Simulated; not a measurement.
# Nudged elastic band run: AlH$_{3}$

The input (input.yaml):

```yaml
crystal:
  periodic: [false, false, false]
  atoms:
    - { symbol: Al, position_ang: [0.39226, 0.0, 0.226502] }
    - { symbol: H, position_ang: [0.392478, -1.9e-05, 1.825784] }
    - { symbol: H, position_ang: [1.777361, -1.6e-05, -0.572996] }
    - { symbol: H, position_ang: [-0.9929, 3.4e-05, -0.573189] }
basis:
  gaussian: { orbitals: cc-pVDZ }
hamiltonian:
  xc: blyp
neb:
  order_check: false
  images: 9
  f_tol: 0.05
  max_iterations: 60
  final_atoms:
    - { symbol: Al, position_ang: [-0.00158073, 2.302e-05, -1.24361434] }
    - { symbol: H, position_ang: [0.99828615, -2.29e-05, 1.24110487] }
    - { symbol: H, position_ang: [1.67458921, -3.046e-05, 0.86538639] }
    - { symbol: H, position_ang: [-1.10209563, 2.934e-05, 0.04322408] }
  initial_path:
    images:
      - { positions_ang: [[0.39226, 0.0, 0.226502], [0.392478, -1.9e-05, 1.825784], [1.777361, -1.6e-05, -0.572996], [-0.9929, 3.4e-05, -0.573189]] }
      - { positions_ang: [[0.31380668, 1.9e-06, 0.18120385], [0.55550826, -2.066e-05, 1.71670268], [1.76440975, -1.804e-05, -0.37726415], [-1.06452569, 3.58e-05, -0.61454138]] }
      - { positions_ang: [[0.23535336, 3.79e-06, 0.1359057], [0.71853851, -2.232e-05, 1.60762136], [1.75145851, -2.008e-05, -0.1815323], [-1.13615138, 3.761e-05, -0.65589376]] }
      - { positions_ang: [[0.15690004, 5.69e-06, 0.09060754], [0.88156877, -2.398e-05, 1.49854004], [1.73850726, -2.212e-05, 0.01419955], [-1.20777707, 3.941e-05, -0.69724614]] }
      - { positions_ang: [[0.07844672, 7.59e-06, 0.04530939], [1.04459902, -2.564e-05, 1.38945873], [1.72555602, -2.416e-05, 0.20993141], [-1.27940276, 4.121e-05, -0.73859852]] }
      - { positions_ang: [[-6.6e-06, 9.49e-06, 1.124e-05], [1.20762928, -2.73e-05, 1.28037741], [1.71260477, -2.621e-05, 0.40566326], [-1.35102845, 4.302e-05, -0.77995091]] }
      - { positions_ang: [[-0.00032142, 1.219e-05, -0.24871387], [1.16576065, -2.642e-05, 1.2725229], [1.70500166, -2.706e-05, 0.49760788], [-1.30124189, 4.028e-05, -0.61531591]] }
      - { positions_ang: [[-0.00063625, 1.49e-05, -0.49743899], [1.12389203, -2.554e-05, 1.26466839], [1.69739854, -2.791e-05, 0.58955251], [-1.25145532, 3.755e-05, -0.45068091]] }
      - { positions_ang: [[-0.00095108, 1.761e-05, -0.74616411], [1.0820234, -2.466e-05, 1.25681389], [1.68979543, -2.876e-05, 0.68149713], [-1.20166876, 3.481e-05, -0.28604592]] }
      - { positions_ang: [[-0.00126591, 2.031e-05, -0.99488922], [1.04015478, -2.378e-05, 1.24895938], [1.68219232, -2.961e-05, 0.77344176], [-1.15188219, 3.208e-05, -0.12141092]] }
      - { positions_ang: [[-0.00158073, 2.302e-05, -1.24361434], [0.99828615, -2.29e-05, 1.24110487], [1.67458921, -3.046e-05, 0.86538639], [-1.10209563, 2.934e-05, 0.04322408]] }
```

Launched with:

```bash
$ dft run input.yaml --threads 1 --pin off --max-ram 2048MiB --backend cpu --events-out ev --progress --plain --runs-dir out
```

Output, in part (warnings, iteration lines, the closing report on the highest movable image, with atoms numbered from 0):

```
NEB end point (image 0): max|allowed force component| = 3.034e-3 eV/Å (the criterion of neb.relax_end_points is 1.000e-2)
NEB end point (image 10): max|allowed force component| = 1.805e-2 eV/Å (the criterion of neb.relax_end_points is 1.000e-2)
NEB iter   1: max|band force component| = 9.856e0 eV/Å  barrier→ = 4.3801 eV  barrier← = 3.2495 eV  Δτ_max = 0.2000 Å  (301 SCF iters)
NEB iter   2: max|band force component| = 4.190e0 eV/Å  barrier→ = 3.1848 eV  barrier← = 2.0542 eV  Δτ_max = 0.2000 Å  (208 SCF iters)
NEB iter   3: max|band force component| = 3.357e0 eV/Å  barrier→ = 2.6622 eV  barrier← = 1.5316 eV  Δτ_max = 0.2000 Å  (201 SCF iters)
NEB iter   4: max|band force component| = 1.532e0 eV/Å  barrier→ = 2.4859 eV  barrier← = 1.3553 eV  Δτ_max = 0.1961 Å  (204 SCF iters)
NEB iter   5: max|band force component| = 1.998e0 eV/Å  barrier→ = 2.6614 eV  barrier← = 1.5309 eV  Δτ_max = 0.1001 Å  (212 SCF iters)
NEB iter   6: max|band force component| = 1.690e0 eV/Å  barrier→ = 2.5594 eV  barrier← = 1.4289 eV  Δτ_max = 0.1001 Å  (190 SCF iters)
NEB iter   7: max|band force component| = 7.850e-1 eV/Å  barrier→ = 2.4419 eV  barrier← = 1.3114 eV  Δτ_max = 0.0267 Å  (192 SCF iters)
NEB iter   8: max|band force component| = 6.291e-1 eV/Å  barrier→ = 2.4332 eV  barrier← = 1.3027 eV  CI = image 6  Δτ_max = 0.0993 Å  (181 SCF iters)
NEB iter   9: max|band force component| = 5.036e-1 eV/Å  barrier→ = 2.5011 eV  barrier← = 1.3705 eV  CI = image 6  Δτ_max = 0.0333 Å  (193 SCF iters)
NEB iter  10: max|band force component| = 1.254e-1 eV/Å  barrier→ = 2.4945 eV  barrier← = 1.3639 eV  CI = image 6  Δτ_max = 0.0119 Å  (182 SCF iters)
NEB iter  11: max|band force component| = 1.885e-2 eV/Å  barrier→ = 2.4939 eV  barrier← = 1.3633 eV  CI = image 6  Δτ_max = 0.0000 Å  (369 SCF iters)
Total energy: -6642.01340304 eV, -244.0894904435 hartree
Atom 0 at     0.394190     0.000008    -0.557165 Å, force    -0.007062     0.000000    -0.007958 eV/Å
Atom 1 at     0.569475    -0.000016     1.270831 Å, force    -0.012329     0.000000     0.002273 eV/Å
Atom 2 at     1.741254    -0.000025     0.303437 Å, force     0.007131    -0.000000    -0.000915 eV/Å
Atom 3 at    -1.135720     0.000032    -0.111002 Å, force     0.012259    -0.000000     0.006599 eV/Å
Dipole moment:     0.005045     0.000002    -0.160736 e Å
```

The forces met the threshold. A vibrational analysis at the climbing image gives one clearly imaginary mode, 1060i cm⁻¹: a first-order saddle point. The orbitals stay closed-shell, which can raise the energy where a bond breaks towards radicals; this wasn't checked here.

Final band (atoms are numbered from 1 in the order of the input):

```csv
image,path coordinate (Å),energy (eV),Al1–H2 (Å),Al1–H3 (Å),H2–H3 (Å)
0,0.00,0.00,1.60,1.60,2.77
1,0.25,0.10,1.58,1.60,2.60
2,0.50,0.42,1.56,1.59,2.40
3,0.75,0.95,1.56,1.58,2.19
4,1.00,1.65,1.61,1.56,1.97
5,1.26,2.26,1.72,1.56,1.75
6,1.51,2.49,1.84,1.60,1.52
7,1.81,2.14,1.94,1.68,1.16
8,2.12,1.36,2.10,1.90,0.85
9,2.43,1.15,2.40,2.30,0.78
10,2.73,1.13,2.68,2.69,0.77
```

Run time: 68 s on 1 thread of Intel(R) Xeon(R) Platinum 8488C (Sapphire Rapids) (shared host), peak memory 0.096 GiB.
